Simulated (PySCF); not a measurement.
Isomers of C4H12Si, one GFN2-xTB conformer each. Single-point energies are computed at PBE0/pcSseg-1 (PySCF, gas phase, no added dispersion term), electronic only.

| SMILES | GFN2-xTB relative energy (kcal/mol) |
| --- | --- |
| CC(C)(C)[SiH3] | 0.0 |
| C[Si](C)(C)C | 15.5 |
| CC[SiH2]CC | 8.6 |
| CCC[SiH2]C | 6.3 |

Conformers: `[CH3:1][CH2:2][SiH2:3][CH2:4][CH3:5]` with C1–C2–Si3–C4 -176°, C2–Si3–C4–C5 70°; `[CH3:1][CH2:2][CH2:3][SiH2:4][CH3:5]` with C1–C2–C3–Si4 -179°, C2–C3–Si4–C5 -63°.

Question: What does PBE0/pcSseg-1 give for the same structures?

Answer: 
```
        SMILES  PBE0/pcSseg-1 E (Eh)  PBE0/pcSseg-1 (kcal/mol)  GFN2-xTB (kcal/mol)  point group
  C[Si](C)(C)C            -448.82943                       0.0                 15.5           Td
    CCC[SiH2]C            -448.79659                      20.6                  6.3           C1
    CC[SiH2]CC            -448.79129                      23.9                  8.6           C1
CC(C)(C)[SiH3]            -448.78005                      31.0                  0.0          C3v
```

GFN2-xTB puts CC(C)(C)[SiH3] lowest instead; measured from each level's own lowest isomer, the values differ by up to 31.0 kcal/mol (CC(C)(C)[SiH3]: 0.0 against 31.0). 

Question: Which frontier levels, dipoles and rotational constants go with these structures?

Answer: 
```csv
SMILES,"HOMO (eV, PBE0/pcSseg-1)",LUMO (eV),dipole (D),"A, B, C (MHz)"
C[Si](C)(C)C,-8.36,1.16,0.00,"3017, 3012, 3011"
CCC[SiH2]C,-8.21,1.29,0.62,"7955, 1695, 1524"
CC[SiH2]CC,-8.04,1.17,0.62,"7748, 1796, 1617"
CC(C)(C)[SiH3],-7.95,0.81,0.58,"4414, 2791, 2791"
```

Time and hardware: 4 timed runs behind this (PBE0/pcSseg-1 NMR shielding; inputs of 17 atoms) took 15 to 22 s of wall time each, on one thread of Arm Neoverse V1 (where recorded). Some hosts were shared, so the times are rough.
